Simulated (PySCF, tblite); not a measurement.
# C3H4FP: deprotonation

Aim: compute the deprotonation of C3H4FP (`C[C@@H](F)C#P`).

Programs: tblite 0.8.0 and PySCF 2.14.0, with routines of our own; each step states its level. All values are computed. Atoms count from 0.

## (1) The starting structure

9 atoms, charge 0, multiplicity 1; geometry from: start built from the parent or by distance geometry.

## (2) Relaxing the molecule with GFN2-xTB

Job settings and geometry (Å):

```
{"job": {"kind": "relax", "xc": "GFN2-xTB", "basis": "xTB"}, "charge": 0, "multiplicity": 1}
C     -0.911000    -0.398500     0.078500
C      0.171300     0.605300    -0.083600
F      0.267500     1.422600     1.046500
C      1.428700    -0.110800    -0.221700
P      2.752300    -0.904100    -0.353000
H     -0.730900    -1.059500     0.948100
H     -1.090700    -0.958900    -0.854600
H     -1.835600     0.199600     0.336600
H     -0.024500     1.216200    -0.947200
```

The run is started by

```bash
$ OMP_NUM_THREADS=1 python redox_run.py task.json out
```

The driver reads the jobs from task.json and runs them one after another.

The program printed:

```text
step      E/eV     max force
  0    -425.58188    2.352
  1    -425.67439    0.597
  2    -425.68882    0.687
  3    -425.70229    0.505
  4    -425.71092    0.240
  5    -425.71444    0.106
  6    -425.71524    0.096
  7    -425.71634    0.082
  8    -425.71691    0.085
  9    -425.71729    0.055
 10    -425.71744    0.034
 11    -425.71754    0.032
 12    -425.71764    0.034
 13    -425.71775    0.028
 14    -425.71787    0.031
 15    -425.71798    0.029
 16    -425.71805    0.027
 17    -425.71812    0.030
 18    -425.71820    0.030
 19    -425.71832    0.041
 20    -425.71846    0.045
 21    -425.71862    0.038
 22    -425.71876    0.034
 23    -425.71888    0.034
 24    -425.71899    0.035
 25    -425.71905    0.024
 26    -425.71907    0.010
 27    -425.71908    0.010
```

Along the way:

| step | energy from step 0 (eV) | largest force (eV/Å) |
| --- | --- | --- |
| 0 | 0.0000 | 2.3524 |
| 1 | -0.0925 | 0.5974 |
| 2 | -0.1069 | 0.6874 |
| 3 | -0.1204 | 0.5049 |
| 4 | -0.1290 | 0.2402 |
| 5 | -0.1326 | 0.1057 |
| 6 | -0.1334 | 0.0959 |
| 7 | -0.1345 | 0.0822 |
| 8 | -0.1350 | 0.0846 |
| 9 | -0.1354 | 0.0547 |
| 10 | -0.1356 | 0.0343 |
| 11 | -0.1357 | 0.0321 |
| 12 | -0.1358 | 0.0344 |
| 13 | -0.1359 | 0.0277 |
| 14 | -0.1360 | 0.0306 |
| 15 | -0.1361 | 0.0292 |
| 16 | -0.1362 | 0.0269 |
| 17 | -0.1362 | 0.0302 |
| 18 | -0.1363 | 0.0304 |
| 19 | -0.1364 | 0.0409 |
| 20 | -0.1366 | 0.0455 |
| 21 | -0.1367 | 0.0380 |
| 22 | -0.1369 | 0.0339 |
| 23 | -0.1370 | 0.0342 |
| 24 | -0.1371 | 0.0347 |
| 25 | -0.1372 | 0.0239 |
| 26 | -0.1372 | 0.0103 |
| 27 | -0.1372 | 0.0103 |

Close pairs (by a distance rule), those that changed most:

| bond | before (Å) | after (Å) | change (Å) |
| --- | --- | --- | --- |
| C0–H7 | 1.131 | 1.087 | -0.044 |
| C0–C1 | 1.485 | 1.527 | +0.042 |
| C1–H8 | 1.076 | 1.102 | +0.026 |
| C0–H5 | 1.107 | 1.088 | -0.019 |
| C0–H6 | 1.103 | 1.087 | -0.017 |
| C1–C3 | 1.454 | 1.448 | -0.006 |
| C1–F2 | 1.398 | 1.393 | -0.005 |
| C3–P4 | 1.549 | 1.551 | +0.002 |

The final coordinates are the input of the step that follows.

## (3) Vibrational analysis with GFN2-xTB

Job settings and geometry (Å):

```
{"job": {"kind": "ir", "xc": "GFN2-xTB", "basis": "xTB"}, "charge": 0, "multiplicity": 1}
C     -0.969446    -0.385813     0.102996
C      0.199273     0.579345    -0.078917
F      0.271090     1.408330     1.038576
C      1.454703    -0.120730    -0.251137
P      2.803604    -0.875769    -0.377357
H     -0.775944    -1.045079     0.946450
H     -1.096602    -0.981674    -0.796732
H     -1.879245     0.177666     0.296242
H      0.019690     1.255712    -0.930479
```

The program printed:

```text
mode    cm-1     km/mol
  1     119.6      1.43
  2     153.4      0.47
  3     199.3      0.38
  4     350.0      5.01
  5     472.0      7.70
  6     511.4      6.21
  7     762.0      2.92
  8     884.3     46.91
  9    1019.6     23.95
 10    1063.3     41.37
 11    1097.9     37.69
 12    1251.9     10.31
 13    1262.3     33.65
 14    1391.0      7.39
 15    1469.4      2.85
 16    1481.1      5.50
 17    1729.7      2.19
 18    2846.0     36.45
 19    3042.6     19.83
 20    3044.8     11.27
 21    3052.1     18.57
ZPE 162.714  H(298)-E 180.513  G(298)-E 84.427 kJ/mol  S 322.28 J/(mol K)
```

Which atoms move in the most intense modes:

| cm⁻¹ | km/mol | atoms |
| --- | --- | --- |
| 884 | 46.9 | C1 31 %, F2 29 %, H6 20 % |
| 1020 | 23.9 | H8 29 %, C1 23 %, C0 14 %, H7 13 % |
| 1063 | 41.4 | C1 38 %, C0 19 %, H5 14 %, H7 11 % |
| 1098 | 37.7 | C1 33 %, C0 19 %, H6 15 %, H5 13 % |
| 1262 | 33.6 | H8 80 %, C1 14 % |
| 2846 | 36.5 | H8 93 % |
| 3043 | 19.8 | H7 60 %, H5 31 % |
| 3052 | 18.6 | H6 91 % |

## (4) Optimising the geometry at PBE-D3(BJ)/ma-def2-SVP

Settings changed since step 3:

```diff
@@ -1,2 +1,2 @@
-{"job": {"kind": "ir", "xc": "GFN2-xTB", "basis": "xTB"}, "charge": 0, "multiplicity": 1}
+{"job": {"xc": "PBE", "basis": "ma-def2-SVP", "d3": "d3bj", "grid": 1, "kind": "geom"}, "charge": 0, "multiplicity": 1}
 C     -0.969446    -0.385813     0.102996
```

The program printed:

```text
step   0  E = -557.20878832  max force = 0.012887
step   1  E = -557.21061301  max force = 0.003261
step   2  E = -557.21064921  max force = 0.000683
step   3  E = -557.21065924  max force = 0.000710
step   4  E = -557.21066499  max force = 0.001293
step   5  E = -557.21067030  max force = 0.001251
step   6  E = -557.21068207  max force = 0.000561
step   7  E = -557.21070287  max force = 0.000720
step   8  E = -557.21071378  max force = 0.000791
step   9  E = -557.21071494  max force = 0.000285
optimisation converged
```

Wall time 41 s (1 thread of Intel Xeon Platinum 8488C, shared host).

Along the way:

| step | energy from step 0 (eV) | largest force component (eV/Å) |
| --- | --- | --- |
| 0 | 0.0000 | 0.6627 |
| 1 | -0.0497 | 0.1677 |
| 2 | -0.0506 | 0.0351 |
| 3 | -0.0509 | 0.0365 |
| 4 | -0.0511 | 0.0665 |
| 5 | -0.0512 | 0.0643 |
| 6 | -0.0515 | 0.0288 |
| 7 | -0.0521 | 0.0370 |
| 8 | -0.0524 | 0.0407 |
| 9 | -0.0524 | 0.0147 |

Close pairs (by a distance rule), those that changed most:

| bond | before (Å) | after (Å) | change (Å) |
| --- | --- | --- | --- |
| C1–F2 | 1.393 | 1.416 | +0.023 |
| C0–H6 | 1.087 | 1.108 | +0.021 |
| C0–H7 | 1.087 | 1.108 | +0.020 |
| C1–C3 | 1.448 | 1.467 | +0.020 |
| C0–H5 | 1.088 | 1.107 | +0.019 |
| C1–H8 | 1.102 | 1.116 | +0.013 |
| C3–P4 | 1.551 | 1.564 | +0.013 |
| C0–C1 | 1.527 | 1.526 | -0.001 |

The next job starts from the end point, and lists it.

| at the end point | value |
| --- | --- |
| point group (found at 0.08 Å tolerance) | C1 |
| rotational constants (GHz, main isotopes) | 8.582, 2.111, 1.782 |
| dipole moment (D) | 2.03 |

## (5) Harmonic vibrations (C₃H₄FP): PBE-D3(BJ)/ma-def2-SVP

Job settings and geometry (Å):

```
{"job": {"xc": "PBE", "basis": "ma-def2-SVP", "d3": "d3bj", "grid": 2, "kind": "hessian"}, "charge": 0, "multiplicity": 1}
C     -0.945042    -0.472007     0.035070
C      0.150243     0.589722    -0.008687
F      0.107643     1.348139     1.186362
C      1.494686     0.028870    -0.183879
P      2.918925    -0.589749    -0.367960
H     -0.756431    -1.186921     0.859120
H     -0.969567    -1.031537    -0.920913
H     -1.928856     0.013171     0.189117
H     -0.047480     1.311289    -0.836116
```

The program printed:

```text
coarse grid: 8448 points
cycle   1  E = -557.0362808739  dE =  3.291e-01  |g| = 5.785e-01  |ddm| = 3.550e+00
cycle   2  E = -556.4570072832  dE =  5.793e-01  |g| = 1.446e+00  |ddm| = 2.697e+00
cycle   3  E = -557.0262626477  dE = -5.693e-01  |g| = 5.472e-01  |ddm| = 2.425e+00
cycle   4  E = -557.1176282139  dE = -9.137e-02  |g| = 7.807e-02  |ddm| = 5.094e-01
cycle   5  E = -557.1179223080  dE = -2.941e-04  |g| = 7.157e-02  |ddm| = 1.319e-01
cycle   6  E = -557.1190769406  dE = -1.155e-03  |g| = 9.668e-03  |ddm| = 8.024e-02
cycle   7  E = -557.1190982968  dE = -2.136e-05  |g| = 2.972e-03  |ddm| = 1.860e-02
cycle   8  E = -557.1191010812  dE = -2.784e-06  |g| = 8.026e-04  |ddm| = 5.165e-03
final grid: 78648 points
cycle   9  E = -557.2105433035  dE =  5.077e-05  |g| = 1.895e-02  |ddm| = 6.236e-02
cycle  10  E = -557.2090416024  dE =  1.502e-03  |g| = 7.322e-02  |ddm| = 8.342e-02
cycle  11  E = -557.2106057524  dE = -1.564e-03  |g| = 1.136e-02  |ddm| = 7.425e-02
cycle  12  E = -557.2106399448  dE = -3.419e-05  |g| = 1.166e-03  |ddm| = 1.099e-02
cycle  13  E = -557.2106401877  dE = -2.429e-07  |g| = 3.970e-04  |ddm| = 1.835e-03
cycle  14  E = -557.2106402287  dE = -4.100e-08  |g| = 4.283e-05  |ddm| = 5.259e-04
cycle  15  E = -557.2106402293  dE = -5.637e-10  |g| = 1.223e-05  |ddm| = 1.140e-04
cycle  16  E = -557.2106402293  dE = -5.366e-11  |g| = 2.110e-06  |ddm| = 2.770e-05
converged SCF energy = -557.2106402293

mode    cm-1
  1     141.6
  2     182.7
  3     247.4
  4     359.7
  5     503.9
  6     517.1
  7     720.7
  8     854.1
  9     987.2
 10    1040.3
 11    1084.0
 12    1256.8
 13    1264.1
 14    1331.5
 15    1403.3
 16    1412.2
 17    1571.8
 18    2949.5
 19    2985.8
 20    3086.0
 21    3094.3
ZPE 161.459  H(298)-E 178.832  G(298)-E 83.862 kJ/mol  S 318.53 J/(mol K)
```

Run time: 99 s. Hardware: 1 thread of Intel Xeon Platinum 8488C, shared host; peak memory 1.6 GiB.

Zero-point energy 161.46 kJ/mol (xTB gave 162.71).

## (6) Single point (C3H4FP): PBE0-D3(BJ)/ma-def2-TZVP

Geometry: PBE-D3(BJ)/ma-def2-SVP.

Settings changed since step 5:

```diff
@@ -1,2 +1,2 @@
-{"job": {"xc": "PBE", "basis": "ma-def2-SVP", "d3": "d3bj", "grid": 2, "kind": "hessian"}, "charge": 0, "multiplicity": 1}
+{"job": {"kind": "sp", "xc": "PBE0", "basis": "ma-def2-TZVP", "d3": "d3bj", "grid": 2}, "charge": 0, "multiplicity": 1}
 C     -0.945042    -0.472007     0.035070
```

The program printed:

```text
coarse grid: 8448 points
cycle   1  E = -557.5419004457  dE =  3.889e-01  |g| = 5.581e-01  |ddm| = 2.308e+00
cycle   2  E = -557.4492888272  dE =  9.261e-02  |g| = 8.868e-01  |ddm| = 1.042e+00
cycle   3  E = -557.5877978458  dE = -1.385e-01  |g| = 2.101e-01  |ddm| = 6.886e-01
cycle   4  E = -557.5980085400  dE = -1.021e-02  |g| = 9.518e-02  |ddm| = 2.022e-01
cycle   5  E = -557.6002349380  dE = -2.226e-03  |g| = 2.318e-02  |ddm| = 6.989e-02
cycle   6  E = -557.6003499771  dE = -1.150e-04  |g| = 3.884e-03  |ddm| = 2.173e-02
cycle   7  E = -557.6003533093  dE = -3.332e-06  |g| = 7.368e-04  |ddm| = 4.799e-03
final grid: 78648 points
cycle   8  E = -557.5982336212  dE = -3.327e-05  |g| = 9.135e-03  |ddm| = 8.544e-02
cycle   9  E = -557.5981250477  dE =  1.086e-04  |g| = 2.155e-02  |ddm| = 2.027e-02
cycle  10  E = -557.5982508473  dE = -1.258e-04  |g| = 3.496e-03  |ddm| = 1.579e-02
cycle  11  E = -557.5982541080  dE = -3.261e-06  |g| = 5.251e-04  |ddm| = 2.725e-03
cycle  12  E = -557.5982541455  dE = -3.752e-08  |g| = 1.996e-04  |ddm| = 5.307e-04
cycle  13  E = -557.5982541518  dE = -6.222e-09  |g| = 4.182e-05  |ddm| = 1.558e-04
converged SCF energy = -557.5982541518
```

Wall time 7.2 s (1 thread of Intel Xeon Platinum 8488C, shared host); peak memory 0.61 GiB.

## (7) Geometry optimisation with GFN2-xTB

This step treats C3H3FP−, `C=CC(F)=[P-]`.

Job settings and geometry (Å):

```
{"job": {"kind": "relax", "xc": "GFN2-xTB", "basis": "xTB"}, "charge": -1, "multiplicity": 1}
C     -0.928800    -0.478100     0.029800
C      0.139500     0.598400    -0.031700
F      0.125100     1.340500     1.189600
C      1.492200     0.043500    -0.204500
P      2.915700    -0.593600    -0.356600
H     -0.980600    -1.033300    -0.929700
H     -1.928400     0.019000     0.178100
H     -0.036000     1.320300    -0.831100
```

The program printed:

```text
step      E/eV     max force
  0    -414.95472    1.782
  1    -415.00376    0.978
  2    -415.02658    0.502
  3    -415.04039    0.428
  4    -415.08040    0.537
  5    -415.09300    0.485
  6    -415.13622    0.739
  7    -415.16310    0.809
  8    -415.22452    1.012
  9    -415.30387    1.598
 10    -415.44510    2.521
 11    -415.61997    3.964
 12    -415.93841    2.214
 13    -415.99587    3.986
 14    -416.17960    2.416
 15    -416.32245    0.941
 16    -416.36649    0.767
 17    -416.42226    0.632
 18    -416.43537    0.395
 19    -416.45636    0.328
 20    -416.46470    0.369
 21    -416.48122    0.405
 22    -416.49043    0.279
 23    -416.49683    0.246
 24    -416.50102    0.213
 25    -416.50516    0.204
 26    -416.50863    0.179
 27    -416.51242    0.186
 28    -416.51841    0.282
 29    -416.52941    0.369
 30    -416.54840    0.399
 31    -416.57670    0.502
 32    -416.59372    1.053
 33    -416.61593    1.036
 34    -416.64746    0.989
 35    -416.60853    1.335
 36    -416.66323    2.324
 37    -416.68150    1.025
 38    -416.77459    0.995
 39    -416.80509    1.529
 40    -416.84642    0.764
 41    -416.89112    0.552
 42    -416.90903    0.318
 43    -416.91546    0.390
 44    -416.92402    0.280
 45    -416.93002    0.243
 46    -416.93715    0.225
 47    -416.94390    0.319
 48    -416.95274    0.365
 49    -416.96286    0.309
 50    -416.97324    0.344
 51    -416.98270    0.352
 52    -416.99103    0.280
 53    -416.99755    0.290
 54    -417.00497    0.373
 55    -417.01510    0.376
 56    -417.03168    0.529
 57    -417.05595    0.612
 58    -417.07725    0.725
 59    -417.09607    0.508
 60    -417.11741    0.518
 61    -417.11633    0.929
 62    -417.13728    0.295
 63    -417.14289    0.163
 64    -417.14938    0.227
 65    -417.15300    0.271
 66    -417.16409    0.277
 67    -417.17349    0.209
 68    -417.18082    0.209
 69    -417.18438    0.177
 70    -417.18583    0.214
 71    -417.18663    0.130
 72    -417.18737    0.088
 73    -417.18806    0.089
 74    -417.18911    0.101
 75    -417.18951    0.090
 76    -417.18971    0.029
 77    -417.18974    0.014
 78    -417.18975    0.011
 79    -417.18976    0.009
```

Along the way: (not every step is listed)

| step | energy from step 0 (eV) | largest force (eV/Å) |
| --- | --- | --- |
| 0 | 0.0000 | 1.7822 |
| 1 | -0.0490 | 0.9776 |
| 2 | -0.0719 | 0.5022 |
| 3 | -0.0857 | 0.4282 |
| 4 | -0.1257 | 0.5374 |
| 5 | -0.1383 | 0.4854 |
| 6 | -0.1815 | 0.7391 |
| 7 | -0.2084 | 0.8088 |
| 8 | -0.2698 | 1.0116 |
| 14 | -1.2249 | 2.4158 |
| 20 | -1.5100 | 0.3686 |
| 26 | -1.5539 | 0.1785 |
| 32 | -1.6390 | 1.0530 |
| 38 | -1.8199 | 0.9950 |
| 44 | -1.9693 | 0.2803 |
| 50 | -2.0185 | 0.3436 |
| 56 | -2.0770 | 0.5293 |
| 62 | -2.1826 | 0.2954 |
| 68 | -2.2261 | 0.2087 |
| 74 | -2.2344 | 0.1007 |
| 75 | -2.2348 | 0.0900 |
| 76 | -2.2350 | 0.0286 |
| 77 | -2.2350 | 0.0144 |
| 78 | -2.2350 | 0.0107 |
| 79 | -2.2350 | 0.0092 |

Distances of close pairs at the start and the end, largest changes first:

| bond | before (Å) | after (Å) | change (Å) |
| --- | --- | --- | --- |
| F2–C3 | 2.344 | 1.419 | -0.925 |
| C1–F2 | 1.429 | 2.323 | +0.894 |
| C0–C1 | 1.518 | 1.335 | -0.183 |
| C3–P4 | 1.567 | 1.669 | +0.102 |
| C0–H6 | 1.126 | 1.080 | -0.047 |
| C1–C3 | 1.472 | 1.432 | -0.040 |
| C0–H5 | 1.110 | 1.076 | -0.034 |
| C1–H7 | 1.091 | 1.088 | -0.003 |

The next job starts from the end point, and lists it.

## (8) Infrared spectrum with GFN2-xTB

Job settings and geometry (Å):

```
{"job": {"kind": "ir", "xc": "GFN2-xTB", "basis": "xTB"}, "charge": -1, "multiplicity": 1}
C     -0.971489    -0.383861    -0.583424
C     -0.173271     0.560790    -0.081894
F      1.716199     1.619013     0.759049
C      1.204653     0.390399     0.267826
P      2.180030    -0.961087     0.174616
H     -0.587281    -1.374160    -0.756187
H     -2.006157    -0.196082    -0.827775
H     -0.564017     1.561712     0.091653
```

The program printed:

```text
mode    cm-1     km/mol
  1     128.4      0.64
  2     208.0      1.54
  3     349.7      7.23
  4     374.3      8.68
  5     484.5      7.96
  6     644.1      1.93
  7     677.3     79.92
  8     794.5     14.78
  9     915.5    173.43
 10     994.9     11.43
 11     997.5      1.23
 12    1258.4     27.04
 13    1298.6     11.05
 14    1391.8     25.30
 15    1634.5     79.46
 16    2977.8    118.93
 17    3061.0    101.86
 18    3120.9     58.11
ZPE 127.473  H(298)-E 144.380  G(298)-E 50.742 kJ/mol  S 314.06 J/(mol K)
```

Which atoms move in the most intense modes:

| cm⁻¹ | km/mol | atoms |
| --- | --- | --- |
| 677 | 79.9 | F2 33 %, C1 22 %, P4 22 % |
| 916 | 173.4 | C3 66 %, P4 11 % |
| 1258 | 27.0 | C3 64 %, H7 16 %, C1 11 % |
| 1392 | 25.3 | H6 48 %, H5 31 %, C1 14 % |
| 1634 | 79.5 | C1 50 %, C0 40 % |
| 2978 | 118.9 | H7 92 % |
| 3061 | 101.9 | H6 88 % |
| 3121 | 58.1 | H5 87 % |

## (9) Optimising the geometry at PBE-D3(BJ)/ma-def2-SVP

This step treats C3H3FP−, `C=CC(F)=[P-]`.

Settings changed since step 8:

```diff
@@ -1,2 +1,2 @@
-{"job": {"kind": "ir", "xc": "GFN2-xTB", "basis": "xTB"}, "charge": -1, "multiplicity": 1}
+{"job": {"xc": "PBE", "basis": "ma-def2-SVP", "d3": "d3bj", "grid": 1, "kind": "geom"}, "charge": -1, "multiplicity": 1}
 C     -0.971489    -0.383861    -0.583424
```

The program printed:

```text
step   0  E = -556.63455550  max force = 0.017503
step   1  E = -556.63945290  max force = 0.002559
step   2  E = -556.63949804  max force = 0.000599
step   3  E = -556.63950081  max force = 0.000157
optimisation converged
```

Run time: 15 s. Hardware: 1 thread of Intel Xeon Platinum 8488C, shared host.

Along the way:

| step | energy from step 0 (eV) | largest force component (eV/Å) |
| --- | --- | --- |
| 0 | 0.0000 | 0.9000 |
| 1 | -0.1333 | 0.1316 |
| 2 | -0.1345 | 0.0308 |
| 3 | -0.1346 | 0.0081 |

Distances of close pairs at the start and the end, largest changes first:

| bond | before (Å) | after (Å) | change (Å) |
| --- | --- | --- | --- |
| F2–C3 | 1.419 | 1.477 | +0.058 |
| C1–C3 | 1.432 | 1.464 | +0.032 |
| C0–H5 | 1.076 | 1.104 | +0.027 |
| C0–C1 | 1.335 | 1.360 | +0.026 |
| C0–H6 | 1.080 | 1.103 | +0.023 |
| C1–H7 | 1.088 | 1.109 | +0.021 |
| C3–P4 | 1.669 | 1.684 | +0.015 |

The final coordinates are the input of the step that follows.

| at the end point | value |
| --- | --- |
| point group (found at 0.08 Å tolerance) | Cs |
| rotational constants (GHz, main isotopes) | 5.167, 3.348, 2.032 |

## (10) Harmonic vibrations (C₃H₃FP−, C=CC(F)=[P-], multiplicity 1): PBE-D3(BJ)/ma-def2-SVP

Job settings and geometry (Å):

```
{"job": {"xc": "PBE", "basis": "ma-def2-SVP", "d3": "d3bj", "grid": 2, "kind": "hessian"}, "charge": -1, "multiplicity": 1}
C     -1.010686    -0.399590    -0.590812
C     -0.164281     0.536483    -0.083496
F      1.676691     1.688647     0.764195
C      1.245072     0.364991     0.272204
P      2.303903    -0.942970     0.211435
H     -0.648393    -1.425116    -0.777759
H     -2.059558    -0.147725    -0.819568
H     -0.565631     1.555698     0.090109
```

The program printed:

```text
coarse grid: 7832 points
cycle   1  E = -556.4591185756  dE =  2.514e-01  |g| = 5.406e-01  |ddm| = 3.704e+00
cycle   2  E = -556.2474380565  dE =  2.117e-01  |g| = 1.074e+00  |ddm| = 5.584e+01
cycle   3  E = -556.5339003697  dE = -2.865e-01  |g| = 2.359e-01  |ddm| = 5.442e+01
cycle   4  E = -556.5449413188  dE = -1.104e-02  |g| = 1.075e-01  |ddm| = 5.644e-01
cycle   5  E = -556.5464755329  dE = -1.534e-03  |g| = 7.684e-02  |ddm| = 5.234e-01
cycle   6  E = -556.5483945382  dE = -1.919e-03  |g| = 2.067e-02  |ddm| = 2.934e-01
cycle   7  E = -556.5485010060  dE = -1.065e-04  |g| = 9.059e-03  |ddm| = 1.240e-01
cycle   8  E = -556.5485305852  dE = -2.958e-05  |g| = 1.386e-03  |ddm| = 6.337e-02
cycle   9  E = -556.5485311094  dE = -5.241e-07  |g| = 5.990e-04  |ddm| = 9.792e-03
final grid: 73272 points
cycle  10  E = -556.6394304885  dE =  9.748e-06  |g| = 1.361e-02  |ddm| = 1.075e-01
cycle  11  E = -556.6388527541  dE =  5.777e-04  |g| = 4.240e-02  |ddm| = 1.472e-01
cycle  12  E = -556.6394562064  dE = -6.035e-04  |g| = 9.594e-03  |ddm| = 1.668e-01
cycle  13  E = -556.6394846872  dE = -2.848e-05  |g| = 1.347e-03  |ddm| = 2.909e-02
cycle  14  E = -556.6394853316  dE = -6.443e-07  |g| = 4.285e-04  |ddm| = 1.081e-02
cycle  15  E = -556.6394853791  dE = -4.750e-08  |g| = 1.543e-04  |ddm| = 1.500e-03
cycle  16  E = -556.6394853850  dE = -5.904e-09  |g| = 5.024e-05  |ddm| = 3.030e-04
cycle  17  E = -556.6394853859  dE = -8.940e-10  |g| = 1.362e-05  |ddm| = 4.700e-04
cycle  18  E = -556.6394853859  dE = -6.594e-11  |g| = 3.179e-06  |ddm| = 1.510e-04
converged SCF energy = -556.6394853859

mode    cm-1
  1      92.4
  2     222.0
  3     369.7
  4     378.7
  5     473.2
  6     594.0
  7     661.7
  8     772.0
  9     813.1
 10     960.3
 11     977.5
 12    1206.3
 13    1245.2
 14    1341.5
 15    1595.1
 16    3015.8
 17    3044.5
 18    3151.1
ZPE 125.095  H(298)-E 142.288  G(298)-E 47.979 kJ/mol  S 316.32 J/(mol K)
```

It took 83 s on 1 thread of Intel Xeon Platinum 8488C, shared host; peak memory 1.5 GiB.

Zero-point energy 125.09 kJ/mol (xTB gave 127.47).

## (11) Single point (C₃H₃FP−, C=CC(F)=[P-], multiplicity 1): PBE0-D3(BJ)/ma-def2-TZVP

Geometry: PBE-D3(BJ)/ma-def2-SVP.

Settings changed since step 10:

```diff
@@ -1,2 +1,2 @@
-{"job": {"xc": "PBE", "basis": "ma-def2-SVP", "d3": "d3bj", "grid": 2, "kind": "hessian"}, "charge": -1, "multiplicity": 1}
+{"job": {"kind": "sp", "xc": "PBE0", "basis": "ma-def2-TZVP", "d3": "d3bj", "grid": 2}, "charge": -1, "multiplicity": 1}
 C     -1.010686    -0.399590    -0.590812
```

The program printed:

```text
coarse grid: 7832 points
cycle   1  E = -556.9314069785  dE =  3.177e-01  |g| = 5.791e-01  |ddm| = 2.266e+00
cycle   2  E = -556.8715711052  dE =  5.984e-02  |g| = 8.755e-01  |ddm| = 2.237e+01
cycle   3  E = -557.0144082657  dE = -1.428e-01  |g| = 1.119e-01  |ddm| = 2.087e+01
cycle   4  E = -557.0169490998  dE = -2.541e-03  |g| = 4.865e-02  |ddm| = 4.866e-01
cycle   5  E = -557.0174675881  dE = -5.185e-04  |g| = 1.594e-02  |ddm| = 2.931e-01
cycle   6  E = -557.0175238132  dE = -5.623e-05  |g| = 9.047e-03  |ddm| = 3.729e-02
cycle   7  E = -557.0175471924  dE = -2.338e-05  |g| = 1.468e-03  |ddm| = 7.209e-02
cycle   8  E = -557.0175476746  dE = -4.822e-07  |g| = 8.598e-04  |ddm| = 1.820e-02
final grid: 73272 points
cycle   9  E = -557.0151993454  dE = -2.692e-05  |g| = 9.115e-03  |ddm| = 7.544e-02
cycle  10  E = -557.0151096463  dE =  8.970e-05  |g| = 1.932e-02  |ddm| = 3.391e-02
cycle  11  E = -557.0152205811  dE = -1.109e-04  |g| = 2.094e-03  |ddm| = 3.912e-02
cycle  12  E = -557.0152216871  dE = -1.106e-06  |g| = 6.325e-04  |ddm| = 4.578e-03
cycle  13  E = -557.0152217546  dE = -6.751e-08  |g| = 1.574e-04  |ddm| = 1.544e-03
cycle  14  E = -557.0152217593  dE = -4.699e-09  |g| = 5.447e-05  |ddm| = 8.537e-04
converged SCF energy = -557.0152217593
```

Wall time 6.4 s (1 thread of Intel Xeon Platinum 8488C, shared host); peak memory 0.63 GiB.

[end of part 1 of 2]
